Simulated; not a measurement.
The same path of C2H2F (5 atoms, charge 0, multiplicity 2) was run twice with different band settings. Lost on the way: C2–H5. Made: C1–H5.

The calculation used UKS PBE-D4/def2-SVP.

Relaxed end points:

```xyz
5
Properties=species:S:1:pos:R:3
C 0.110 -0.859 0.311
C -0.244 0.371 -0.016
F 0.467 1.168 -0.852
H 0.872 -1.627 0.155
H -1.154 0.872 0.361
```

```xyz
5
Properties=species:S:1:pos:R:3
C -0.249 -0.333 0.309
C 0.009 0.779 -0.370
F 1.006 1.080 -1.170
H 0.432 -1.202 0.254
H -1.148 -0.397 0.936
```

Common settings: movable images 5; climbing image yes; optimiser quadratic models (default); start path through a guess of the saddle point; force threshold 0.05 eV/Å; iteration limit 60; end points relaxed.

| run | spring |
| --- | --- |
| 1 | 5.0 eV/Å² |
| 2 | 2.0 to 10.0 eV/Å², energy-weighted |

(1) What does each run give, and how far can it be trusted?

## Answers

(1) Run 1: converged after 31 iterations, highest image 1.895 eV above the first end. A vibrational analysis at the climbing image gives one clearly imaginary mode, 1897i cm⁻¹: a first-order saddle point.
Run 2: converged after 15 iterations, highest image 1.895 eV above the first end. Another band between the same ends (5 images) ends at a top of the same energy, where a vibrational analysis finds 1 clearly imaginary mode.

Wall time of the runs: PBE-D4/def2-SVP relaxation (2 runs, 5 atoms), 15 s each; PBE-D4/def2-SVP vibrational analysis, 24 s; PBE-D4/def2-SVP path search (2 runs, 5 atoms), 94 s to 3 min each. They ran on one thread of Arm Neoverse V1. The times give a sense of scale, and aren't a controlled comparison. The hosts were shared, so the times are rough. The program was a development build.
